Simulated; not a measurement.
Compare A (`CCCCN`) with its isomer B (`CC(C)(C)N`).

Computed with an electronic-structure code on PBE0-D4/def2-TZVP structures; ΔE is electronic, products minus reactants. CCSD(T)/CBS is the MP2 limit (def2-TZVPP, def2-QZVPP) plus CCSD(T) − MP2 in def2-TZVPP, frozen cores. Functionals use def2-TZVPP. B3LYP here is the variant with VWN-RPA as its local correlation; programs differ in this. Each species was taken in one conformer, which may not be the lowest.

A:

```xyz
16

C    -0.7488    1.7556    0.1213
C     0.5272    1.0692   -0.3360
C     0.3016   -0.3212   -0.9168
C    -0.2999   -1.3256    0.0533
N     0.5349   -1.4751    1.2361
H    -1.2081    1.2281    0.9603
H    -1.4855    1.8060   -0.6867
H    -0.5491    2.7777    0.4512
H     1.2188    0.9945    0.5074
H     1.0206    1.6858   -1.0946
H     1.2570   -0.7171   -1.2839
H    -0.3546   -0.2542   -1.7926
H    -1.2831   -0.9748    0.3818
H    -0.4735   -2.2699   -0.4862
H     0.1091   -2.1081    1.9005
H     1.4333   -1.8708    0.9850
```

B:

```xyz
16

C     0.006   -0.453    1.442
C    -0.017   -0.123   -0.045
C     1.403    0.083   -0.554
C    -0.840    1.144   -0.281
N    -0.569   -1.285   -0.744
H     0.593   -1.356    1.620
H    -1.007   -0.626    1.817
H     0.439    0.368    2.018
H     1.404    0.299   -1.627
H     1.999   -0.817   -0.389
H     1.884    0.921   -0.045
H    -0.876    1.388   -1.347
H    -0.417    2.005    0.246
H    -1.867    1.008    0.070
H    -0.612   -1.103   -1.740
H    -1.522   -1.452   -0.439
```

Which isomer does CCSD(T)/CBS put lower? Give the gap. (Best estimate.)

The calculation gave: B, by 27.4 kJ/mol.

Give E(B) − E(A) in kJ/mol with ωB97M-V, B2PLYP, r2SCAN-D4, PBE-D4, B3LYP-D4, MP2/def2-TZVPP, HF/def2-TZVPP. (An estimate is asked.)

The calculation gave: ωB97M-V -25.3, B2PLYP -22.5, r2SCAN-D4 -26.6, PBE-D4 -21.8, B3LYP-D4 -21.6, MP2/def2-TZVPP -29.9, HF/def2-TZVPP -16.8. None reverses the order clearly.

Largest T1 diagnostic: 0.009.

The D4 term adds −3.8 kJ/mol with B3LYP and −1.8 kJ/mol with PBE0; it sums over pairs of atoms, weighted by their polarisabilities, and B3LYP, whose exchange is more repulsive, gets the larger term. In def2-TZVPP, CCSD(T) changes the Hartree–Fock value by −10.2 kJ/mol (the triples alone add −2.1 kJ/mol) and MP2 changes it by −13.1 kJ/mol.

Wall-clock times of runs on species here (16 atoms): PBE-D4/def2-TZVPP single point (2 runs), 1.8 to 4.4 s each; r2SCAN-D4/def2-TZVPP single point (2 runs), 2.7 to 6.5 s each; wB97M-V/def2-TZVPP single point (2 runs), 7 to 19 s each; B97M-V/def2-TZVPP single point, 14 s; MP2/def2-QZVPP single point (2 runs), 24 to 42 s each; CCSD(T)/def2-TZVPP single point (2 runs), 2.9 to 10 min each. They ran on 4 threads of Intel Xeon 6975P-C (where recorded). Some hosts were shared with other jobs. The program was a development build.
